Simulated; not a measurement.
Breaking the O1–H2 bond in OH (multiplicity 2 held). Energies count from the point at 0.977 Å.


R- and RO- levels are restricted; in cc, def2 and unpolarised 6-31G sets they are followed outwards from rest. Unrestricted levels (U-) break spin symmetry where that is lower. Active spaces are followed from rest. Levels need not reach the same state.

Correlated levels freeze the cores.

Run with an electronic-structure code (Gaussian basis) for Hartree–Fock, density functionals and correlated methods. Values without a source in brackets are computed.

Energies in kcal/mol.

| R (Å) | RO-HF/cc-pVTZ | U-SCS-MP2/cc-pVTZ | U-CCSD/cc-pVTZ | SC-NEVPT2 on CASSCF(7,5)/cc-pVTZ | FIC-MRCISD on CASSCF(7,5)/cc-pVTZ | FIC-MRCISD+Q on CASSCF(7,5)/cc-pVTZ |
|---|---|---|---|---|---|---|
| 0.781 | 28.1 | 32.2 | 32.3 | 33.6 | 32.4 | 32.6 |
| 0.879 | 3.5 | 5.6 | 5.7 | 6.3 | 5.8 | 5.9 |
| 0.977 | 0.0 | 0.0 | 0.0 | 0.0 | 0.0 | 0.0 |
| 1.074 | 7.4 | 5.2 | 5.0 | 4.6 | 4.9 | 4.8 |
| 1.172 | 20.1 | (withheld) | 15.3 | 14.6 | 14.9 | 14.8 |
| 1.319 | 43.3 | (withheld) | 34.2 | 33.2 | 33.3 | 33.3 |
| 1.465 | 67.1 | 70.5 | 53.2 | 51.7 | 51.3 | 51.4 |
| 1.709 | 103.5 | 92.6 | 78.8 | 76.1 | 74.8 | 75.3 |
| 1.954 | 134.1 | 99.8 | 93.0 | 90.8 | 88.9 | 89.7 |
| 2.247 | 163.5 | (withheld) | 99.0 | 98.8 | 96.6 | 97.6 |
| 2.637 | 192.6 | 103.5 | 100.9 | 102.3 | 99.9 | 101.1 |
| 3.126 | 217.5 | 103.8 | 101.3 | 103.2 | 100.8 | 102.0 |
| 3.907 | 240.7 | 103.9 | 101.4 | 103.4 | 101.1 | 102.3 |

Problem. Some entries are withheld; supply them.

Solution. 
- 1.172, U-SCS-MP2/cc-pVTZ: 16.0
- 1.319, U-SCS-MP2/cc-pVTZ: 41.2
- 2.247, U-SCS-MP2/cc-pVTZ: 102.5

Doubts at one or more of the structures used: a restricted determinant that unrestricted orbitals would lower (RO-HF/cc-pVTZ); a spin-contaminated determinant (U-SCS-MP2/cc-pVTZ, U-CCSD/cc-pVTZ); T1 above 0.05 (U-CCSD/cc-pVTZ).

The program is an electronic-structure code.
